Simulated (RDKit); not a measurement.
# C4H3Cl (SMILES ClC=C1C=C1) at 3 levels

Aim: a comparison of 3 runs (MMFF94, UFF, extended Hückel) of C4H3Cl. The job is set up through a Python script.

The calculation is run with RDKit 2026.09.1.

**1. Starting point**

C4H3Cl: 8 atoms, total charge 0, spin state singlet. As SMILES, `ClC=C1C=C1`. The coordinates come from a PBE0-D4/def2-TZVP relaxation.

Bond lengths: Cl1–C2 1.734 Å, C2–C3 1.318 Å, C3–C4 1.430 Å, C3–C5 1.430 Å, C4–C5 1.312 Å, C2–H6 1.079 Å, C4–H7 1.078 Å, C5–H8 1.077 Å. Some angles: Cl1–C2–C3 121.4°, C2–C3–C4 152.9°, C2–C3–C5 152.5°, C4–C3–C5 54.6°, C3–C4–C5 62.7°, C3–C5–C4 62.7°, Cl1–C2–H6 114.7°, C3–C2–H6 123.9°, C3–C4–H7 148.5°, C5–C4–H7 148.8°.

**2. The energy at MMFF94 (run 1)**

File mol.xyz:

```xyz
8

Cl    -1.793600     0.903600     1.792300
C     -0.542400     1.134500     0.613700
C      0.017200     0.112300    -0.003000
C      0.939400    -0.465900    -0.931000
C      0.168100    -1.286300    -0.258600
H     -0.273000     2.164500     0.438000
H      1.717000    -0.324100    -1.663300
H     -0.140400    -2.295700    -0.043900
```

File job.py:

```python
# MMFF94 energy with RDKit
import json
import numpy as np
from rdkit import Chem
from rdkit.Chem import AllChem
from rdkit.Chem import rdDetermineBonds

molecule = Chem.MolFromXYZFile("mol.xyz")
rdDetermineBonds.DetermineBonds(molecule, charge=0)
print("perceived SMILES:", Chem.MolToSmiles(Chem.RemoveHs(molecule)))
symbols = [a.GetSymbol() for a in molecule.GetAtoms()]
start = molecule.GetConformer().GetPositions().copy()

props = AllChem.MMFFGetMoleculeProperties(molecule, mmffVariant="MMFF94")
ff = AllChem.MMFFGetMoleculeForceField(molecule, props)
e = ff.CalcEnergy()
g = np.array(ff.CalcGrad()).reshape(-1, 3)
print(f"MMFF94 energy {e:.5f} kcal/mol, gradient norm {np.linalg.norm(g):.4f} kcal/mol/angstrom")
print("atom  type  charge   gradient")
for i, a in enumerate(symbols):
    print(f"{a:<2}{i + 1:<3} {props.GetMMFFAtomType(i):4d} {props.GetMMFFPartialCharge(i):8.4f}  " + " ".join(f"{c:9.4f}" for c in g[i]))
names = ["Bond", "Angle", "StretchBend", "Oop", "Torsion", "VdW", "Ele"]
terms = []
for name in names:
    for other in names:
        getattr(props, f"SetMMFF{other}Term")(other == name)
    terms.append(AllChem.MMFFGetMoleculeForceField(molecule, props).CalcEnergy())
    print(f"{name:<12} {terms[-1]:11.5f} kcal/mol")
json.dump(dict(symbols=symbols, start=start.tolist(), energy=e, gradient=g.tolist(), charges_other=[props.GetMMFFPartialCharge(i) for i in range(len(symbols))], atom_types=[str(props.GetMMFFAtomType(i)) for i in range(len(symbols))], energy_term_names=names, energy_terms=terms), open("results.json", "w"))
```

On the command line:

```
$ python job.py
```

The program printed:

```text
perceived SMILES: ClC=C1C=C1
MMFF94 energy 53.89604 kcal/mol, gradient norm 83.2840 kcal/mol/angstrom
atom  type  charge   gradient
Cl1     12  -0.1400    -7.6112   -4.3127    6.9427
C 2      2  -0.0100    -0.3305   17.8998    1.7723
C 3      2   0.0000   -26.1408   48.1871   28.7655
C 4      2  -0.1500     7.4287  -29.9341   -9.4962
C 5      2  -0.1500    17.6282  -17.2447  -18.1837
H 6      5   0.1500     2.0304   -2.4067   -2.1383
H 7      5   0.1500    13.0993    4.1099  -12.1862
H 8      5   0.1500    -6.1041  -16.2986    4.5239
Bond             0.55727 kcal/mol
Angle           54.52145 kcal/mol
StretchBend     -1.43380 kcal/mol
Oop              0.00000 kcal/mol
Torsion         -1.10600 kcal/mol
VdW             -0.11708 kcal/mol
Ele              1.47420 kcal/mol
```

Wall time 0.28 s (1 thread of Arm Neoverse N1, shared host).

**3. A single-point energy at UFF (run 2)**

mol.xyz is that of step 2.

File run.py:

```python
import json
import numpy as np
from rdkit import Chem
from rdkit.Chem import AllChem
from rdkit.Chem import rdDetermineBonds

molecule = Chem.MolFromXYZFile("mol.xyz")
rdDetermineBonds.DetermineBonds(molecule, charge=0)
print("perceived SMILES:", Chem.MolToSmiles(Chem.RemoveHs(molecule)))
symbols = [a.GetSymbol() for a in molecule.GetAtoms()]
start = molecule.GetConformer().GetPositions().copy()

ff = AllChem.UFFGetMoleculeForceField(molecule)
e = ff.CalcEnergy()
g = np.array(ff.CalcGrad()).reshape(-1, 3)
print(f"UFF energy {e:.5f} kcal/mol, gradient norm {np.linalg.norm(g):.4f} kcal/mol/angstrom")
json.dump(dict(symbols=symbols, start=start.tolist(), energy=e, gradient=g.tolist()), open("results.json", "w"))
```

On the command line:

```
$ python run.py
```

The program printed:

```text
perceived SMILES: ClC=C1C=C1
UFF energy 10.55413 kcal/mol, gradient norm 237.6330 kcal/mol/angstrom
```

Run time: 0.26 s. Hardware: 1 thread of Arm Neoverse N1, shared host.

**4. The charge distribution at extended Hückel (run 3)**

mol.xyz is that of step 3.

File ff.py:

```python
# eht eht with RDKit
import json
import numpy as np
from rdkit import Chem
from rdkit.Chem import AllChem
from rdkit.Chem import rdDetermineBonds
from rdkit.Chem import rdEHTTools

mol = Chem.MolFromXYZFile("mol.xyz")
symbols = [a.GetSymbol() for a in mol.GetAtoms()]
start = mol.GetConformer().GetPositions().copy()

ok, res = rdEHTTools.RunMol(mol, keepOverlapAndHamiltonianMatrices=True)
if not ok:
    raise RuntimeError("the extended Hueckel run failed")
eps = np.array(res.GetOrbitalEnergies())
nel = res.numElectrons
homo = (nel + 1) // 2 - 1
print(f"{res.numOrbitals} orbitals, {nel} valence electrons, sum of one-electron energies {res.totalEnergy:.4f} eV")
for i in range(max(0, homo - 3), min(len(eps), homo + 6)):
    print(f"{i + 1:4d} {eps[i]:10.4f} eV", "(HOMO)" if i == homo else "(LUMO)" if i == homo + 1 else "")
q = np.array(res.GetAtomicCharges())
print("Mulliken charges:", " ".join(f"{a}{i + 1}={c:+.3f}" for i, (a, c) in enumerate(zip(symbols, q))))
op = res.GetReducedOverlapPopulationMatrix()
pairs = [(k, i, op[i * (i + 1) // 2 + k]) for i in range(len(symbols)) for k in range(i) if abs(op[i * (i + 1) // 2 + k]) > 0.1]
print("reduced overlap populations above 0.1")
for k, i, p in pairs:
    print(f"  {symbols[k]}{k + 1}-{symbols[i]}{i + 1} {p:7.3f}")
json.dump(dict(symbols=symbols, start=start.tolist(), energy=res.totalEnergy * 23.060548, homo=eps[homo], lumo=eps[homo + 1] if homo + 1 < len(eps) else None, orbital_energies=eps.round(4).tolist(), charges_mulliken=q.tolist(), bond_orders=[[k + 1, i + 1, round(p, 4)] for k, i, p in pairs], nel=nel), open("results.json", "w"))
```

On the command line:

```
$ python ff.py
```

The program printed:

```text
23 orbitals, 26 valence electrons, sum of one-electron energies -461.4325 eV
  10   -13.8756 eV
  11   -13.1286 eV
  12   -12.8723 eV
  13   -11.1900 eV (HOMO)
  14    -8.0277 eV (LUMO)
  15    -6.1556 eV
  16    -1.7909 eV
  17     8.6954 eV
  18    12.2217 eV
Mulliken charges: Cl1=-0.131 C2=-0.077 C3=+0.010 C4=+0.019 C5=+0.014 H6=+0.025 H7=+0.070 H8=+0.070
reduced overlap populations above 0.1
  Cl1-C2   0.666
  Cl1-C3  -0.130
  C2-C3   1.290
  C3-C4   0.725
  C3-C5   0.726
  C4-C5   1.166
  C2-H6   0.799
  C4-H7   0.781
  C5-H8   0.781
```

Run time: 0.26 s. Hardware: 1 thread of Arm Neoverse N1, shared host.

Atomic charges (e):

| atom | Mulliken |
| --- | --- |
| Cl1 | -0.131 |
| C2 | -0.077 |
| C3 | +0.010 |
| C4 | +0.019 |
| C5 | +0.014 |
| H6 | +0.025 |
| H7 | +0.070 |
| H8 | +0.070 |

**5. Overview of the runs**

| run | level | task | energy (Eh) | largest force (eV/Å) | wall time |
| --- | --- | --- | --- | --- | --- |
| 1 | MMFF94 | energy | 0.085889 | 2.685 | 0.28 s |
| 2 | UFF | energy | 0.016819 | 6.624 | 0.26 s |
| 3 | extended Hückel | properties | -16.957331 | – | 0.26 s |

**6. Summary of results**

```
                      quantity         value
run 3: sum of orbital energies  -16.95733 Eh
            run 3: HOMO energy     -11.19 eV
            run 3: LUMO energy      -8.03 eV
          run 3: HOMO–LUMO gap       3.16 eV
```

In words: Force-field and semi-empirical energies have zeros of their own, so their totals don't compare. All runs together took 0.8 s, the longest 0.28 s.
